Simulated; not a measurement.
NO2, quartet, geometry from GFN2-xTB, with longer N–O bonds and a narrower angle than the doublet ground state has (a higher spin typed on purpose: NO2 is a radical with a doublet ground state, so the quartet is an excited state).

Input for the program:
Input:
```yaml
crystal:
  periodic: [false, false, false]
  atoms:
    - {symbol: O, position_ang: [1.08426907, -0.21140789, -0.00015868]}
    - {symbol: N, position_ang: [0.00420718, 0.46024537, 0.01152242]}
    - {symbol: O, position_ang: [-1.08795035, -0.19130681, -0.00992344]}
basis:
  gaussian:
    orbitals: STO-3G
hamiltonian:
  xc: hf
magnetization: {spin_polarized: true, initial_magnetization: 3}
```

Question: What does this run give for the total energy, number of basis functions, <S^2>?

Answer: 
```yaml
total_energy: -201.3104 Eh
number_of_basis_functions: 15
"<S^2>": 3.760
```
